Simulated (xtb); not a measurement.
C2H5O, charge -1, singlet, at the geometry of the source list; GFN2-xTB (xtb 6.7.1).

Input for xtb:
```
$ xtb mol.xyz --gfn 2 --chrg -1 --etemp 10000 --json

# file mol.xyz
8

C      1.12145800    -0.48206800     0.00000000
C     -0.04672300     0.47777600     0.00000000
O     -1.23680600    -0.30935500     0.00000000
H     -1.99334600     0.29984000     0.00000000
H     -0.00416600     1.12582200     0.88693300
H     -0.00416600     1.12582200    -0.88693300
H      1.08187600    -1.11892000     0.88588100
H      1.08187600    -1.11892000    -0.88588100
```

Output, abridged:

```
   ID    Z sym.   atoms
    1    6 C      1, 2
    2    8 O      3
    3    1 H      4-8

           -------------------------------------------------
          |                Calculation Setup                |
           -------------------------------------------------

           -------------------------------------------------
          |                 G F N 2 - x T B                 |
           -------------------------------------------------

          ...................................................
          :                      SETUP                      :
          :.................................................:
          :  # basis functions                  17          :
          :  # atomic orbitals                  17          :
          :  # shells                           11          :
          :  # electrons                        20          :
          :  max. iterations                   250          :
          :  Hamiltonian                  GFN2-xTB          :
          :  restarted?                      false          :
          :  GBSA solvation                  false          :
          :  PC potential                    false          :
          :  electronic temp.        10000.0000000     K    :
          :  accuracy                    1.0000000          :
          :  -> integral cutoff          0.2500000E+02      :
          :  -> integral neglect         0.1000000E-07      :
          :  -> SCF convergence          0.1000000E-05 Eh   :
          :  -> wf. convergence          0.1000000E-03 e    :
          :  Broyden damping             0.4000000          :
          :  net charge                         -1          :
          :  unpaired electrons                  0          :
          ...................................................

 iter      E             dE          RMSdq      gap      omega  full diag
   1    -10.9974996 -0.109975E+02  0.447E+00   10.23       0.0  T
   2    -11.0555630 -0.580634E-01  0.260E+00    8.19       1.0  T
   3    -11.0579367 -0.237369E-02  0.142E+00    8.14       1.0  T
   4    -11.0583665 -0.429749E-03  0.199E-01    7.74       1.0  T
   5    -11.0583922 -0.257299E-04  0.649E-02    7.84       1.0  T
   6    -11.0583970 -0.479686E-05  0.216E-02    7.83       1.6  T
   7    -11.0583985 -0.156028E-05  0.679E-03    7.83       5.2  T
   8    -11.0583986 -0.699260E-08  0.198E-03    7.84      17.8  T
   9    -11.0583986 -0.560431E-08  0.393E-04    7.83      89.9  T
  10    -11.0583986 -0.810019E-10  0.763E-05    7.83     463.2  T

   *** convergence criteria satisfied after 10 iterations ***

         :::::::::::::::::::::::::::::::::::::::::::::::::::::
         ::                     SUMMARY                     ::
         :::::::::::::::::::::::::::::::::::::::::::::::::::::
         :: total energy             -10.957433286185 Eh    ::
         :: gradient norm              0.072969703173 Eh/a0 ::
         :: HOMO-LUMO gap              7.834597832438 eV    ::
         ::.................................................::
         :: SCC energy               -11.058398207903 Eh    ::
         :: -> isotropic ES            0.177367318270 Eh    ::
         :: -> anisotropic ES          0.004469733251 Eh    ::
         :: -> anisotropic XC          0.000791021438 Eh    ::
         :: -> dispersion             -0.003815709841 Eh    ::
         :: repulsion energy           0.100964921718 Eh    ::
         :: add. restraining           0.000000000000 Eh    ::
         :: total charge              -1.000000000008 e     ::
         :::::::::::::::::::::::::::::::::::::::::::::::::::::

           -------------------------------------------------
          |                Property Printout                |
           -------------------------------------------------

    * Orbital Energies and Occupations

         #    Occupation            Energy/Eh            Energy/eV
      -------------------------------------------------------------
         1        2.0000           -0.4759932             -12.9524
         2        2.0000           -0.3834267             -10.4336
         3        2.0000           -0.3487621              -9.4903
         4        2.0000           -0.2979182              -8.1068
         5        2.0000           -0.2872066              -7.8153
         6        2.0000           -0.2553943              -6.9496
         7        2.0000           -0.2046437              -5.5686
         8        1.9999           -0.1728446              -4.7033
         9        1.9998           -0.1551404              -4.2216
        10        1.9770           -0.0097121              -0.2643 (HOMO)
        11        0.0192            0.2782041               7.5703 (LUMO)
        12        0.0032            0.3355111               9.1297
        13        0.0006            0.3882436              10.5646
        14        0.0004            0.4003181              10.8932
        15        0.0000            0.4693499              12.7717
        16        0.0000            0.4956659              13.4878
        17        0.0000            0.5489818              14.9386
      -------------------------------------------------------------
                  HL-Gap            0.2879162 Eh            7.8346 eV
             Fermi-level            0.1313477 Eh            3.5742 eV

     #   Z          covCN         q      C6AA      α(0)
     1   6 C        2.826    -0.354    38.160    10.122
     2   6 C        3.671     0.123    18.795     6.214
     3   8 O        1.653    -0.495    22.795     6.445
     4   1 H        0.804     0.194     1.147     1.682
     5   1 H        0.923    -0.087     5.121     3.539
     6   1 H        0.923    -0.087     5.121     3.539
     7   1 H        0.924    -0.147     7.552     4.298
     8   1 H        0.924    -0.147     7.552     4.298

 Mol. C6AA /au·bohr⁶  :        692.002306
 Mol. C8AA /au·bohr⁸  :      13509.230746
 Mol. α(0) /au        :         40.136803

Wiberg/Mayer (AO) data.
largest (>0.10) Wiberg bond orders for each atom

 ---------------------------------------------------------------------------
     #   Z sym  total        # sym  WBO       # sym  WBO       # sym  WBO
 ---------------------------------------------------------------------------
     1   6 C    3.030 --     2 C    1.025     7 H    0.965     8 H    0.965
     2   6 C    3.858 --     1 C    1.025     6 H    0.966     5 H    0.966
                             3 O    0.894
     3   8 O    1.900 --     4 H    0.924     2 C    0.894
     4   1 H    0.949 --     3 O    0.924
     5   1 H    0.991 --     2 C    0.966
     6   1 H    0.991 --     2 C    0.966
     7   1 H    0.977 --     1 C    0.965
     8   1 H    0.977 --     1 C    0.965
 ---------------------------------------------------------------------------

Topologies differ in total number of bonds
Writing topology from bond orders to xtbtopo.mol

molecular dipole:
                 x           y           z       tot (Debye)
 q only:       -0.937       1.087      -0.000
   full:       -1.646       1.178      -0.000       5.144
molecular quadrupole (traceless):
                xx          xy          yy          xz          yz          zz
 q only:       -0.909       1.288      -0.363      -0.000       0.000       1.272
  q+dip:       -4.056      -0.298       1.281      -0.000       0.000       2.775
   full:       -3.733      -0.464       1.201       0.000      -0.000       2.532

           -------------------------------------------------
          | TOTAL ENERGY              -10.957433286185 Eh   |
          | GRADIENT NORM               0.072969703173 Eh/α |
          | HOMO-LUMO GAP               7.834597832438 eV   |
           -------------------------------------------------

normal termination of xtb
```
